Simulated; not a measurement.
# CNS− (triplet): energies up the ladder, part 2 of 2

Wanted for CNS− (triplet): energies up the ladder. Charge -1. Spin multiplicity 3.

Gaussian bases.

### Step 7. Single point, B3LYP-D4/def2-TZVPPD

input.yaml reads:

```yaml
crystal:
  periodic: [false, false, false]
  atoms:
    - { symbol: "N", position_ang: [0.25905337, 0.0, -1.21464725] }
    - { symbol: C, position_ang: [-0.45403863, 0.0, -0.21122905] }
    - { symbol: S, position_ang: [0.19498526, 0.0, 1.42587631] }
magnetization:
  spin_polarized: true
  initial_magnetization: 2
total_charge: -1
basis:
  gaussian: { orbitals: def2-TZVPPD.json }
hamiltonian:
  xc: { name: B3LYP }
  dispersion: d4
```

On the command line:

```console
$ dft run input.yaml --threads 4 --pin off --max-ram 10240MiB --backend cpu --events-out ev --progress --plain --runs-dir out
```

What it wrote:

```text
Warning: RAYON_NUM_THREADS=4 ignored (pool sized by the plan → 4); use --threads N
Engine: dft, x86_64-unknown-linux-gnu
Functional definition: B3LYP
  parameter a0 = 0.2
  parameter ax = 0.72
  parameter ac = 0.81
  exchange = (1 - a0 - ax)*slater_x + ax*b88_x + a0*exact_x
  correlation = (1 - ac)*vwn_rpa_c + ac*lyp_c
697 factors; their error is unknown
mean field evaluation 1: about -13360.1856 eV, gradient 2.1e1 eV
mean field evaluation 2: about -13340.9337 eV, gradient 6.2e1 eV
mean field evaluation 4: about -13362.2677 eV, gradient 3.2e0 eV
mean field evaluation 8: about -13362.3134 eV, gradient 1.4e-1 eV
mean field evaluation 16: about -13362.3402 eV, gradient 4.5e-4 eV
mean field evaluation 32: about -13362.3402 eV, gradient 4.3e-6 eV
mean field -13362.34022218 eV, -491.0569458457 hartree, gradient 4.3e-6 eV, S^2 2.009244; 1 other end points of the search recorded, 0 dependent functions left out
reference -13362.34042554 eV, -491.0569533188 hartree; 16, 14 occupied and 109, 111 virtual orbitals, 697 factors
Total energy: -13362.44444362 eV, -491.0607759130 hartree
```

Run time: 1.8 s. Hardware: 4 threads of AMD EPYC 7R13 (Zen 3), shared host; peak memory 0.23 GiB.

### Step 8. Single point, wB97M-V/def2-TZVPPD

input.yaml, as its differences from that of step 7:

```diff
@@ -13,3 +13,2 @@
 hamiltonian:
-  xc: { name: B3LYP }
-  dispersion: d4
+  xc: { name: wB97M-V }
```

On the command line:

```console
$ dft run input.yaml --threads 4 --pin off --max-ram 10240MiB --backend cpu --events-out ev --progress --plain --runs-dir out
```

What it wrote, cut to the lines that bear on the results:

```text
Warning: RAYON_NUM_THREADS=4 ignored (pool sized by the plan → 4); use --threads N
[...]
Functional definition: wB97M-V
[...]
  gx(w, u) = 1 - cx + cx01*u + cx10*w
  gss(w, u) = css00 + css04*u^4 + css10*w + css20*w^2 + css43*w^4*u^3
  gos(w, u) = cos00 + cos10*w + (cos20 + cos21*u)*w^2 + (cos60 + cos61*u)*w^6
[...]
      + integral(e_c_pw_mod_opposite_spin*gos(b97_w_opposite, b97_u_opposite)) + vv10(b, c)
671 factors; their error is unknown
146 factors; integrals over basis functions are off by at most 7.4e-5 eV
[...]
mean field -13360.33652520 eV, -490.9833113396 hartree, gradient 7.7e-6 eV, S^2 2.009488; 1 other end points of the search recorded, 0 dependent functions left out
reference -13360.33657240 eV, -490.9833130743 hartree; 16, 14 occupied and 109, 111 virtual orbitals, 671 factors
Total energy: -13360.33657240 eV, -490.9833130743 hartree
```

Run time: 6.6 s. Hardware: 4 threads of AMD EPYC 7R13 (Zen 3), shared host; peak memory 0.42 GiB.

### Step 9. Single point, B2PLYP/def2-TZVPPD

input.yaml, as its differences from that of step 8:

```diff
@@ -13,2 +13,2 @@
 hamiltonian:
-  xc: { name: wB97M-V }
+  xc: { name: B2PLYP }
```

On the command line:

```console
$ dft run input.yaml --threads 4 --pin off --max-ram 10240MiB --backend cpu --events-out ev --progress --plain --runs-dir out
```

What it wrote, cut to the lines that bear on the results:

```text
Warning: RAYON_NUM_THREADS=4 ignored (pool sized by the plan → 4); use --threads N
[...]
Functional definition: B2PLYP
[...]
770 factors; integrals over basis functions are off by at most 8.8e-4 eV
[...]
mean field -13351.81772772 eV, -490.6702513065 hartree, gradient 2.8e-6 eV, S^2 2.021762; 2 other end points of the search recorded, 0 dependent functions left out
7 core orbitals not correlated: weight in the atoms' cores, before any rotation towards them, 1.000 or more for the frozen orbitals, at most 0.000 for the correlated occupied ones
reference -13351.81785804 eV, -490.6702560958 hartree; 9, 7 occupied and 109, 111 virtual orbitals, 770 factors
second order -16.95708556 eV of doubles, -0.00000000 eV of singles
Total energy: -13356.39627114 eV, -490.8385096739 hartree
```

Wall time 2.4 s (4 threads of AMD EPYC 7R13 (Zen 3), shared host); peak memory 0.25 GiB.

### Step 10. Single point, LDA/def2-TZVPPD

input.yaml, as its differences from that of step 9:

```diff
@@ -13,2 +13,2 @@
 hamiltonian:
-  xc: { name: B2PLYP }
+  xc: lda
```

On the command line:

```console
$ dft run input.yaml --threads 4 --pin off --max-ram 10240MiB --backend cpu --events-out ev --progress --plain --runs-dir out
```

What it wrote:

```text
Warning: RAYON_NUM_THREADS=4 ignored (pool sized by the plan → 4); use --threads N
[... 1 set-up line as earlier in the session ...]
Functional definition: SPW92
  exchange = slater_x
  correlation = pw_c
671 factors; their error is unknown
mean field evaluation 1: about -13300.2739 eV, gradient 2.4e1 eV
mean field evaluation 2: about -13249.8497 eV, gradient 8.9e1 eV
mean field evaluation 4: about -13302.4074 eV, gradient 1.3e1 eV
mean field evaluation 8: about -13303.1100 eV, gradient 6.3e-2 eV
mean field evaluation 16: about -13303.0979 eV, gradient 7.2e-5 eV
mean field evaluation 32: about -13303.0928 eV, gradient 2.5e-1 eV
mean field evaluation 64: about -13302.6574 eV, gradient 2.0e-5 eV
mean field -13303.09791871 eV, -488.8798313489 hartree, gradient 1.8e-5 eV, S^2 2.002831; 7 other end points of the search recorded, 0 dependent functions left out
reference -13303.09795690 eV, -488.8798327523 hartree; 16, 14 occupied and 109, 111 virtual orbitals, 671 factors
Total energy: -13303.09795690 eV, -488.8798327523 hartree
```

Run time: 2.2 s. Hardware: 4 threads of AMD EPYC 7R13 (Zen 3), shared host; peak memory 0.24 GiB.

### Step 11. Single point, PBE0-D4/def2-SVPD

input.yaml, as its differences from that of step 10:

```diff
@@ -11,4 +11,5 @@
 basis:
-  gaussian: { orbitals: def2-TZVPPD.json }
+  gaussian: { orbitals: def2-SVPD }
 hamiltonian:
-  xc: lda
+  xc: pbe0
+  dispersion: d4
```

On the command line:

```console
$ dft run input.yaml --threads 4 --pin off --max-ram 10240MiB --backend cpu --events-out ev --progress --plain --runs-dir out
```

What it wrote:

```text
Warning: RAYON_NUM_THREADS=4 ignored (pool sized by the plan → 4); use --threads N
[... 2 set-up lines as earlier in the session ...]
  parameter a = 0.25
[... 2 set-up lines as earlier in the session ...]
  exchange = (1 - a)*pbe_x(kappa = kappa, mu = beta*pi^2/3) + a*exact_x
[... 1 set-up line as earlier in the session ...]
619 factors; their error is unknown
mean field evaluation 1: about -13347.5712 eV, gradient 1.3e1 eV
mean field evaluation 2: about -13344.5416 eV, gradient 2.8e1 eV
mean field evaluation 4: about -13348.4760 eV, gradient 1.1e0 eV
mean field evaluation 8: about -13348.5674 eV, gradient 1.2e-1 eV
mean field evaluation 16: about -13348.5675 eV, gradient 3.1e-4 eV
mean field -13348.56750392 eV, -490.5508077850 hartree, gradient 1.9e-5 eV, S^2 2.009676; 1 other end points of the search recorded, 0 dependent functions left out
reference -13348.56753158 eV, -490.5508088015 hartree; 16, 14 occupied and 51, 53 virtual orbitals, 619 factors
Total energy: -13348.61949180 eV, -490.5527183042 hartree
```

Run time: 0.71 s. Hardware: 4 threads of AMD EPYC 7R13 (Zen 3), shared host; peak memory 0.15 GiB.

### Step 12. Single point, PBE-D4/def2-SVPD

input.yaml, as its differences from that of step 11:

```diff
@@ -13,3 +13,3 @@
 hamiltonian:
-  xc: pbe0
+  xc: pbe
   dispersion: d4
```

On the command line:

```console
$ dft run input.yaml --threads 4 --pin off --max-ram 10240MiB --backend cpu --events-out ev --progress --plain --runs-dir out
```

What it wrote, cut to the lines that bear on the results:

```text
Warning: RAYON_NUM_THREADS=4 ignored (pool sized by the plan → 4); use --threads N
[... 6 set-up lines as earlier in the session ...]
614 factors; their error is unknown
mean field evaluation 1: about -13346.7353 eV, gradient 1.5e1 eV
mean field evaluation 2: about -13328.1241 eV, gradient 5.7e1 eV
mean field evaluation 4: about -13347.9274 eV, gradient 3.9e0 eV
mean field evaluation 8: about -13348.0048 eV, gradient 1.2e-1 eV
mean field evaluation 16: about -13347.9798 eV, gradient 1.8e-4 eV
mean field evaluation 32: about -13347.5536 eV, gradient 4.4e-1 eV
mean field -13347.97977043 eV, -490.5292089776 hartree, gradient 2.7e-5 eV, S^2 2.004158; 4 other end points of the search recorded, 0 dependent functions left out
reference -13347.97980689 eV, -490.5292103175 hartree; 16, 14 occupied and 51, 53 virtual orbitals, 614 factors
Total energy: -13348.04276705 eV, -490.5315240606 hartree
```

Run time: 0.89 s. Hardware: 4 threads of AMD EPYC 7R13 (Zen 3), shared host; peak memory 0.14 GiB.

### Step 13. Single point, CCSD(T)/def2-TZVPPD

input.yaml, as its differences from that of step 12:

```diff
@@ -11,5 +11,6 @@
 basis:
-  gaussian: { orbitals: def2-SVPD }
-hamiltonian:
-  xc: pbe
-  dispersion: d4
+  gaussian: { orbitals: def2-TZVPPD.json }
+correlation:
+  method: ccsd_t
+scf:
+  omitted_lower_state_checks: [cluster_reference]
```

On the command line:

```console
$ dft run input.yaml --threads 4 --pin off --max-ram 10240MiB --backend cpu --events-out ev --progress --plain --runs-dir out
```

What it wrote, cut to the lines that bear on the results:

```text
Warning: RAYON_NUM_THREADS=4 ignored (pool sized by the plan → 4); use --threads N
[...]
Functional definition: HF
[...]
770 factors; integrals over basis functions are off by at most 8.8e-4 eV
[...]
mean field -13328.94113428 eV, -489.8295520041 hartree, gradient 2.7e-6 eV, S^2 2.065287; 10 other end points of the search recorded, 0 dependent functions left out
7 core orbitals not correlated: weight in the atoms' cores, before any rotation towards them, 1.000 or more for the frozen orbitals, at most 0.000 for the correlated occupied ones
reference -13328.94113428 eV, -489.8295520041 hartree; 9, 7 occupied and 109, 111 virtual orbitals, 770 factors
second order -13.18091122 eV of doubles, -0.00000000 eV of singles
cycle   1  -13.25205684 eV  change   -7.1e-2 eV  update   1.2e-1
[...]
cycle  14  -13.92732175 eV  change   -1.6e-5 eV  update   1.1e-5
perturbative correction -0.83718301 eV, -0.0307659083 hartree
Total energy: -13343.70563905 eV, -490.3721375465 hartree
Checks for a lower state left out: cluster_reference
```

Wall time 8.8 s (4 threads of AMD EPYC 7R13 (Zen 3), shared host); peak memory 0.9 GiB.

### Step 14. Single point, CCSD(T)/def2-QZVPPD

input.yaml, as its differences from that of step 13:

```diff
@@ -11,3 +11,3 @@
 basis:
-  gaussian: { orbitals: def2-TZVPPD.json }
+  gaussian: { orbitals: def2-QZVPPD.json }
 correlation:
```

On the command line:

```console
$ dft run input.yaml --threads 4 --pin off --max-ram 10240MiB --backend cpu --events-out ev --progress --plain --runs-dir out
```

What it wrote, cut to the lines that bear on the results:

```text
Warning: RAYON_NUM_THREADS=4 ignored (pool sized by the plan → 4); use --threads N
[...]
[... 1 set-up line as earlier in the session ...]
[...]
1238 factors; integrals over basis functions are off by at most 1.1e-3 eV
[...]
mean field -13329.33602266 eV, -489.8440638843 hartree, gradient 2.1e-6 eV, S^2 2.065925; 7 other end points of the search recorded, 0 dependent functions left out
7 core orbitals not correlated: weight in the atoms' cores, before any rotation towards them, 1.000 or more for the frozen orbitals, at most 0.000 for the correlated occupied ones
reference -13329.33602266 eV, -489.8440638843 hartree; 9, 7 occupied and 189, 191 virtual orbitals, 1238 factors
second order -14.14823648 eV of doubles, -0.00000000 eV of singles
cycle   1  -14.05349781 eV  change    9.5e-2 eV  update   1.2e-1
[...]
cycle  15  -14.73889850 eV  change   -8.3e-7 eV  update   5.6e-6
perturbative correction -0.91991441 eV, -0.0338062311 hartree
Total energy: -13344.99483557 eV, -490.4195146449 hartree
Checks for a lower state left out: cluster_reference
```

It took 35 s on 4 threads of AMD EPYC 7R13 (Zen 3), shared host; peak memory 4.1 GiB.

### Step 15. Extrapolation to the basis-set limit

CCSD(T)/CBS estimate, frozen core: CCSD(T) correlation extrapolated, from def2-TZVPPD and def2-QZVPPD: mean field -13329.3904 eV, total -13345.7117 eV. The exponents are 7.88 (mean field) and 2.97 (correlation).

### Step 16. Geometries side by side

| level | N1–C2 (Å) | C2–S3 (Å) | rotational constants (MHz) | highest frequency (cm⁻¹) | CPU time |
| --- | --- | --- | --- | --- | --- |
| PBE0-D4/def2-TZVPPD | 1.2310 | 1.7611 | 123150, 6766.6, 6414.2 | 1577 | 40 s |

Constants are for the commonest isotopes at the equilibrium geometry; times are CPU times of the relaxations.

### Step 17. Total energies

| level | energy (eV) | CPU time |
| --- | --- | --- |
| PBE-D4/def2-TZVPPD | -13354.4666 | 11 s |
| r2SCAN-D4/def2-TZVPPD | -13359.7468 | 12 s |
| B3LYP-D4/def2-TZVPPD | -13362.4444 | 5 s |
| wB97M-V/def2-TZVPPD | -13360.3366 | 23 s |
| B2PLYP/def2-TZVPPD | -13356.3963 | 8.2 s |
| LDA/def2-TZVPPD | -13303.0980 | 7.1 s |
| PBE0-D4/def2-SVPD | -13348.6195 | 2.1 s |
| PBE-D4/def2-SVPD | -13348.0428 | 2.8 s |
| CCSD(T)/def2-TZVPPD | -13343.7056 | 30 s |
| CCSD(T)/def2-QZVPPD | -13344.9948 | 2.1 min |
| CCSD(T)/CBS | -13345.7117 | - |

### Step 18. Summary of results

This closing draws on all 2 parts.

| quantity | value |
| --- | --- |
| N1–C2 at PBE0-D4/def2-TZVPPD | 1.231 Å |
| C2–S3 at PBE0-D4/def2-TZVPPD | 1.761 Å |
| frequencies at PBE0-D4/def2-TZVPPD | 375 to 1577 cm⁻¹ |
| energy at CCSD(T)/CBS | -13345.712 eV |

No mode is imaginary, so the geometry is a minimum. These totals serve in differences with atoms or fragments at the same level; alone they don't rank the methods.
